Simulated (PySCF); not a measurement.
Consider tert-butanol, `CC(C)(C)O` (C4H10O). Coordinates in Å; atoms count from 1 in this order:
```
C    -0.2838   -1.2646   -0.6370
C    -0.1054   -0.0124    0.2194
C    -0.4797    1.2394   -0.5724
C     1.3227    0.0851    0.7354
O    -0.9178   -0.1067    1.3790
H     0.3691   -1.2479   -1.5232
H    -0.0503   -2.1627   -0.0460
H    -1.3249   -1.3491   -0.9915
H    -0.3813    2.1326    0.0623
H     0.1608    1.3665   -1.4587
H    -1.5241    1.1809   -0.9221
H     2.0402    0.1577   -0.0949
H     1.5672   -0.8025    1.3374
H     1.4330    0.9722    1.3764
H    -1.8338   -0.1700    1.0880
```

These are calculated values, PBE0-D3(BJ)/def2-TZVP in PySCF (grid level 2) at geometries from PBE0-D3(BJ)/def2-SVP. Zero-point and thermal terms (298.15 K, 1 bar) come from unscaled GFN2-xTB harmonic frequencies, with soft modes damped to free rotors in the entropy. These were taken at the GFN2-xTB minima.

Q: Rank these bonds by dissociation enthalpy, weakest first.
A. C2–O5
B. C1–C2
C. C1–H

A: B (339 kJ/mol), A (381 kJ/mol), C (410 kJ/mol).

Not ranked, since the method can't order them against a listed neighbour: O5–H (416 kJ/mol).

Q: For C1–C2, what are ΔE (electronic) and ΔG(298 K) of the homolysis?

A: ΔE = 363 and ΔG = 284 kJ/mol, beside ΔH = 339 kJ/mol. The radicals are CH3• and `C[C](C)O`.

Known limits: the order of C1–H and O5–H is undecided: the gaps lie inside the method's error (some 10 kJ/mol, one structure a species).

The PySCF run behind this (15 atoms in its input) needed 4.2 min (wall time) on one thread of Arm Neoverse V2, with a peak memory of 0.63 GiB. The host was shared with other jobs, which can slow a run.
